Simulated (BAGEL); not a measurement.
**SClO2F (sulfuryl chloride fluoride): B3LYP/def2-SVP (density fitting with qzvpp-jkfit)**

What is the energy change on altering one bond length of SClO2F (sulfuryl chloride fluoride) at B3LYP/def2-SVP (density fitting with qzvpp-jkfit)? 

Program for the calculation: BAGEL 1.2.2.

**1. The system as given**

SClO2F: 5 atoms, total charge 0, spin state singlet. SMILES: `O=S(=O)(F)Cl`. Geometry: relaxed at GFN2-xTB.

Bond lengths: O1–S2 1.409 Å, S2–O3 1.410 Å, S2–F4 1.624 Å, S2–Cl5 2.019 Å. Angles: O1–S2–O3 122.9°, O1–S2–F4 106.9°, O1–S2–Cl5 109.9°, O3–S2–F4 106.9°, O3–S2–Cl5 109.8°, F4–S2–Cl5 97.1°.

**2. The energy at B3LYP/def2-SVP (density fitting with qzvpp-jkfit)**

dft.json

```json
{ "bagel" : [

{
  "title" : "molecule",
  "basis" : "svp",
  "df_basis" : "qzvpp-jkfit",
  "angstrom" : true,
  "geometry" : [
    { "atom" : "O", "xyz" : [      -0.106320,      -0.174430,       1.511240 ] },
    { "atom" : "S", "xyz" : [       0.117000,      -0.138330,       0.120060 ] },
    { "atom" : "O", "xyz" : [       1.169750,      -0.836360,      -0.505500 ] },
    { "atom" : "F", "xyz" : [      -1.260200,      -0.622100,      -0.592560 ] },
    { "atom" : "Cl", "xyz" : [       0.079760,       1.771230,      -0.533250 ] }
  ]
},

{
  "title" : "ks",
  "xc_func" : "b3lyp"
},

{
  "title" : "print",
  "file" : "orbitals.molden",
  "orbitals" : true
}

]}
```

Started as:

```
$ BAGEL_NUM_THREADS=1 BAGEL dft.json > dft.out
```

What it wrote:

```text
* using 1 threads per process

  ===============================================================
  ===============================================================

  *** Geometry ***

  { "atom" : "O", "xyz" : [     -0.200916,     -0.329625,      2.855830 ] },
  { "atom" : "S", "xyz" : [      0.221098,     -0.261406,      0.226881 ] },
  { "atom" : "O", "xyz" : [      2.210507,     -1.580491,     -0.955257 ] },
  { "atom" : "F", "xyz" : [     -2.381433,     -1.175599,     -1.119776 ] },
  { "atom" : "Cl", "xyz" : [      0.150725,      3.347140,     -1.007696 ] },

  Number of auxiliary basis functions:      487

  Since a DF basis is specified, we compute 2- and 3-index integrals:
    o Being stored without compression. Storage requirement is 0.024 GB

  Number of basis functions:       78
  Number of electrons      :       58

    * METHOD: MOLECULE                             0.21

  *** Kohn-Sham DFT ***

    * Removing 9542 points whose weight is below 1.00e-10
    * Grid points: 64988

  === Nuclear Repulsion ===
   339.6406195015

       - DIIS with orbital gradients will be used.

  === KS iteration (b3lyp / svp) ===
      0      -1060.28686404          0.16527902           0.25
      1      -1078.13063198          0.20298605           0.24
      2      -1067.51876945          0.17261277           0.24
      3      -1100.24731584          0.10879113           0.24
      4      -1106.85175878          0.05323539           0.24
      5      -1107.26875578          0.04229106           0.24
      6      -1108.01118663          0.01668790           0.24
      7      -1108.13137726          0.00522617           0.25
      8      -1108.13875650          0.00352463           0.24
      9      -1108.14741730          0.00069678           0.24
     10      -1108.14778497          0.00007199           0.24
     11      -1108.14778775          0.00002103           0.24
     12      -1108.14778773          0.00002245           0.24
     13      -1108.14778795          0.00000559           0.24
     14      -1108.14778796          0.00000275           0.24
     15      -1108.14778796          0.00000050           0.24
     16      -1108.14778796          0.00000014           0.25
     17      -1108.14778796          0.00000010           0.25
     18      -1108.14778796          0.00000003           0.25
     19      -1108.14778796          0.00000000           0.25
    * SCF iteration converged.

    * Permanent dipole moment:
           (    0.097739,    -0.526714,     0.233817) a.u.

    * METHOD: KS                                   5.12

    * METHOD: PRINT                                0.02

  ===============================================================
```

It took 5.7 s on 1 thread of Arm Neoverse V1, shared host; peak memory 0.29 GiB.

**3. The distorted shape at the same level**

input.json

```json
{ "bagel" : [

{
  "title" : "molecule",
  "basis" : "svp",
  "df_basis" : "qzvpp-jkfit",
  "angstrom" : true,
  "geometry" : [
    { "atom" : "O", "xyz" : [    0.582248,    0.067444,    1.867533 ] },
    { "atom" : "S", "xyz" : [    0.805568,    0.103544,    0.476353 ] },
    { "atom" : "O", "xyz" : [    1.858318,   -0.594486,   -0.149207 ] },
    { "atom" : "F", "xyz" : [   -1.260200,   -0.622100,   -0.592560 ] },
    { "atom" : "Cl", "xyz" : [    0.768328,    2.013104,   -0.176957 ] }
  ]
},
{ "title" : "ks", "xc_func" : "b3lyp" },
{ "title" : "print", "file" : "orbitals.molden", "orbitals" : true }

]}
```

Started as:

```
$ BAGEL_NUM_THREADS=1 BAGEL input.json > input.out
```

What it wrote:

```text
* using 1 threads per process

  ===============================================================
  ===============================================================

  *** Geometry ***

  { "atom" : "O", "xyz" : [      1.100289,      0.127451,      3.529126 ] },
  { "atom" : "S", "xyz" : [      1.522303,      0.195670,      0.900177 ] },
  { "atom" : "O", "xyz" : [      3.511712,     -1.123416,     -0.281960 ] },
  { "atom" : "F", "xyz" : [     -2.381433,     -1.175599,     -1.119776 ] },
  { "atom" : "Cl", "xyz" : [      1.451929,      3.804215,     -0.334400 ] },

  Number of auxiliary basis functions:      487

  Since a DF basis is specified, we compute 2- and 3-index integrals:
    o Being stored without compression. Storage requirement is 0.024 GB

  Number of basis functions:       78
  Number of electrons      :       58

    * METHOD: MOLECULE                             0.21

  *** Kohn-Sham DFT ***

    * Removing 8711 points whose weight is below 1.00e-10
    * Grid points: 65819

  === Nuclear Repulsion ===
   311.6238537053

       - DIIS with orbital gradients will be used.

  === KS iteration (b3lyp / svp) ===
      0      -1041.68309523          0.15703105           0.27
      1       -863.11786655          0.22256059           0.25
      2      -1044.31027614          0.15428038           0.26
      3      -1087.34512506          0.12005252           0.25
      4      -1073.90529050          0.12120111           0.25
      5      -1105.23149436          0.06478171           0.25
      6      -1107.39381220          0.03741774           0.25
      7      -1107.14702480          0.03366530           0.25
      8      -1107.53703635          0.02418538           0.25
      9      -1107.96105782          0.01089862           0.25
     10      -1108.02973486          0.00499057           0.25
     11      -1108.04544900          0.00100454           0.25
     12      -1108.04513310          0.00125555           0.26
     13      -1108.04596399          0.00013373           0.26
     14      -1108.04595942          0.00015328           0.26
     15      -1108.04596197          0.00012718           0.26
     16      -1108.04597245          0.00003313           0.26
     17      -1108.04597246          0.00003253           0.26
     18      -1108.04597315          0.00000210           0.25
     19      -1108.04597316          0.00000100           0.25
     20      -1108.04597316          0.00000086           0.26
     21      -1108.04597316          0.00000055           0.26
     22      -1108.04597316          0.00000046           0.26
     23      -1108.04597316          0.00000020           0.26
     24      -1108.04597316          0.00000017           0.26
     25      -1108.04597316          0.00000004           0.26
     26      -1108.04597316          0.00000002           0.26
     27      -1108.04597316          0.00000001           0.26
    * SCF iteration converged.

    * Permanent dipole moment:
           (   -0.913611,    -1.005938,    -0.248281) a.u.

    * METHOD: KS                                   7.45

    * METHOD: PRINT                                0.02

  ===============================================================
```

Wall time 7.8 s (1 thread of Arm Neoverse V1, shared host); peak memory 0.29 GiB.

**4. Outcome**

Level: B3LYP/def2-SVP (density fitting with qzvpp-jkfit).

```
                                                         quantity           value
                                        first shape: total energy  -1108.14779 Eh
                                       first shape: dipole moment          1.49 D
                                         first shape: HOMO energy        -9.64 eV
                                         first shape: LUMO energy        -2.54 eV
                                       first shape: HOMO–LUMO gap         7.11 eV
                                    distorted shape: total energy  -1108.04597 Eh
                                   distorted shape: dipole moment          3.51 D
                                     distorted shape: HOMO energy        -9.11 eV
                                     distorted shape: LUMO energy        -5.79 eV
                                   distorted shape: HOMO–LUMO gap         3.32 eV
energy change with the S2–F4 bond stretched from 1.624 to 2.436 Å        2.771 eV
```

One bond (distorted shape) is far stretched, which a spin-restricted single reference describes badly; a broken-symmetry solution may lie lower. With the S2–F4 bond stretched from 1.624 to 2.436 Å the energy rises by 2.77 eV (267 kJ/mol). The first shape isn't relaxed at this level, so the change isn't measured from a minimum. A restricted reference can't describe the breaking bond well at this length.
